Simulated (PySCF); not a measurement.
A side-by-side comparison of computed properties.

First species: C₃H₈S.
InChI=1S/C3H8S/c1-3(2)4/h3-4H,1-2H3

Second species: 1-chlorobicyclo[1.1.1.]pentane, C5H7Cl.
Numbering: `[Cl:1][C@@:2]12[CH2:3][C@@H:4]([CH2:5]1)[CH2:6]2` (hydrogens: H7, H8 on C3; H9 on C4; H10, H11 on C5; H12, H13 on C6)

Levels: B97-2/pcSseg-2 for dipole moment, HOMO energy, LUMO energy and HOMO–LUMO gap; PBE0-D3(BJ)/def2-TZVP for rotational constant A and rotational constant C. Geometries: PBE0-D3(BJ)/def2-TZVP. Each structure is a single optimised conformer of the isolated species, non-relativistic unless stated. Electronic properties by PySCF.

Dipoles, sizes and rotational constants follow the conformer. The torsions of the flexible species, by atom-mapped SMILES:
- `[CH3:1][CH:2]([CH3:3])[SH:4]`: H–S4–C2–C1 -63°

| property | column X | column Y |
| --- | --- | --- |
| dipole moment | 1.73 D | 2.29 D |
| HOMO energy | -6.51 eV | -7.92 eV |
| LUMO energy | 0.28 eV | 0.67 eV |
| HOMO–LUMO gap | 6.79 eV | 8.59 eV |
| rotational constant A | 7.969 GHz | 6.252 GHz |
| rotational constant C | 3.184 GHz | 2.183 GHz |

(1) Which column belongs to which species?

(2) How does each property change from the first species to the second?

Results:

(1) Column X is the first species and column Y the second. The first has 12 atoms and 42 electrons, the second 13 and 54.

(2) dipole moment +0.56 D; HOMO energy -1.41 eV; LUMO energy +0.39 eV; HOMO–LUMO gap +1.80 eV; rotational constant A -1.717 GHz; rotational constant C -1.001 GHz.

On the first: A dipole of 1.73 D is allowed in Cs, and pure rotational transitions are dipole-allowed. The dipole equals about 5.8 × 10⁻³⁰ C·m (1 D = 3.33564 × 10⁻³⁰ C·m). Geometry: PBE0-D3(BJ)/def2-TZVP, one conformer, isolated molecule.

On the second: Point group C3v permits a dipole; with 2.29 D the species has a pure rotational spectrum. The dipole equals about 7.6 × 10⁻³⁰ C·m (1 D = 3.33564 × 10⁻³⁰ C·m). Geometry: PBE0-D3(BJ)/def2-TZVP; no solvent, vibrations or thermal averaging.

Wall time of the runs with 12 to 13 atoms in the input: B97-2/pcSseg-2 NMR shielding (2 runs), 49 to 52 s each; PBE0-D3(BJ)/def2-TZVP geometry optimisation (2 runs), 1.9 to 3.1 min each. They ran on one thread of Arm Neoverse N1 or Arm Neoverse V1. This isn't a like-for-like benchmark. The hosts were shared, so the times are rough.
